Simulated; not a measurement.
Two structures of C₂H₅ClF (charge -1), closed shell, reached by relaxing down either side of one saddle point (PBE0-D4/def2-TZVPD). Energies are electronic, without zero-point energy. Program: an electronic-structure code. Basis: def2-TZVPPD and def2-QZVPPD. Cores are frozen in the correlated methods. Extrapolation: Hartree–Fock as exp(−7.88 √X), correlation as X^−2.97. First:

```json
{"atom": "Cl1", "x (Å)": "2.2897", "y (Å)": "-0.5111", "z (Å)": "-0.7982"}
{"atom": "C2", "x (Å)": "0.5280", "y (Å)": "0.0177", "z (Å)": "-0.6527"}
{"atom": "C3", "x (Å)": "-0.0666", "y (Å)": "-0.1800", "z (Å)": "0.6970"}
{"atom": "H4", "x (Å)": "-1.1389", "y (Å)": "0.1985", "z (Å)": "0.5897"}
{"atom": "F5", "x (Å)": "-2.5638", "y (Å)": "0.8063", "z (Å)": "0.0848"}
{"atom": "H6", "x (Å)": "0.0105", "y (Å)": "-0.5586", "z (Å)": "-1.4166"}
{"atom": "H7", "x (Å)": "0.5365", "y (Å)": "1.0649", "z (Å)": "-0.9471"}
{"atom": "H8", "x (Å)": "-0.0621", "y (Å)": "-1.2351", "z (Å)": "0.9854"}
{"atom": "H9", "x (Å)": "0.4669", "y (Å)": "0.3974", "z (Å)": "1.4576"}
```

Second:

| atom | x (Å) | y (Å) | z (Å) |
| --- | --- | --- | --- |
| Cl1 | 3.0105 | -0.3786 | -2.0586 |
| C2 | 0.3936 | -0.0394 | -0.3039 |
| C3 | -0.0128 | -0.2698 | 0.9439 |
| H4 | -1.6904 | 0.5154 | 0.1127 |
| F5 | -2.5806 | 0.8281 | 0.0299 |
| H6 | 0.3264 | -0.7822 | -1.0893 |
| H7 | 0.8678 | 0.8866 | -0.6049 |
| H8 | -0.4321 | -1.2272 | 1.2391 |
| H9 | 0.1175 | 0.4671 | 1.7310 |

Problem. Which bonds change from the first to the second?

Solution. [C₂H₅Cl ([CH3][CH2][Cl]) + F]⁻ → [C₂H₄ ([CH2][CH2]) + Cl + HF]⁻; bonds formed: H4–F5; bonds broken: Cl1–C2, C3–H4.

Problem. Give the saddle point's structure and its height above each. (An estimate is asked for; the value comes from the calculation.)

Solution. By the calculation: 0.249 eV above the first and 0.867 eV above the second (CCSD(T) at an estimated basis limit (MP2 extrapolated from triple and quadruple zeta, plus CCSD(T) − MP2 in triple zeta)).
```xyz
9
angstrom
Cl 2.4574 -0.5535 -0.8356
C 0.5203 0.0168 -0.6418
C -0.0861 -0.1591 0.6451
H -1.3502 0.3001 0.4754
F -2.4770 0.6988 0.3638
H 0.1129 -0.5993 -1.4385
H 0.6452 1.0472 -0.9626
H -0.1788 -1.2015 0.9580
H 0.3563 0.4505 1.4361
```

The T1 diagnostic stays at or below 0.016.

Labels in which every atom is bracketed show which atoms are joined, not bond orders.

For scale, one of the runs: CCSD(T)/def2-TZVPPD, 250 basis functions, launched by `dft run in.yaml --threads 4 --pin off --events-out ev --progress --plain --max-ram 9574MiB`. Time: 92 s of wall clock on 4 CPU threads of a Oxide Virtual Turin-like; the host was shared. Peak host memory: 5.4 GiB.
